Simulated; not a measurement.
```yaml
crystal:
  periodic: [false, false, false]
  atoms:
    - {symbol: B, position_ang: [1.248319, 2.157455, 0.011246]}
    - {symbol: H, position_ang: [3.865272, 2.152548, 0.224952]}
    - {symbol: H, position_ang: [-0.058680, 4.425658, -0.191568]}
    - {symbol: C, position_ang: [-0.405153, -0.699624, -0.003069]}
    - {symbol: C, position_ang: [-1.737749, -3.003104, -0.015271]}
    - {symbol: H, position_ang: [-2.912032, -5.032911, -0.026313]}
basis:
  gaussian: {orbitals: STO-3G, fitting: {mean_field: def2-universal-jkfit}}
hamiltonian: {xc: {name: wB97}}
scf: {omitted_lower_state_checks: [starts]}
```

```sh
$ dft run in.yaml --threads 4 --pin off --events-out ev --progress --plain --max-ram 3916MiB
```

Shortened log:

```
Functional definition: wB97
279 factors; integrals over basis functions are off by at most 7.7e-3 eV
279 factors; integrals over basis functions are off by at most 2.2e-6 eV
mean field evaluation 1: about -2700.1592 eV, gradient 2.6e1 eV
mean field evaluation 2: about -2598.6557 eV, gradient 6.4e1 eV
mean field evaluation 4: about -2708.0495 eV, gradient 4.3e1 eV
mean field evaluation 8: about -2708.0477 eV, gradient 4.3e1 eV
mean field evaluation 16: about -2721.3669 eV, gradient 8.7e0 eV
mean field evaluation 32: about -2721.8451 eV, gradient 4.8e-2 eV
mean field -2721.84584863 eV, -100.0259900038 hartree, gradient 6.3e-6 eV, S^2 0.000000; 0 other end points of the search recorded, 0 dependent functions left out
reference -2721.84584060 eV, -100.0259897085 hartree; 10, 10 occupied and 8, 8 virtual orbitals, 279 factors
Total energy: -2721.84584060 eV, -100.0259897085 hartree
Checks for a lower state left out: starts
```

In this input the geometry is stretched to more than twice its size. The calculation finished and met its thresholds. The result belongs to that input, not to the species as meant.

Time and hardware: the run behind this (6 atoms in its input) needed 2.6 s of wall time on 4 threads of Arm Neoverse V2. The host was shared with other jobs. The program was a development build.
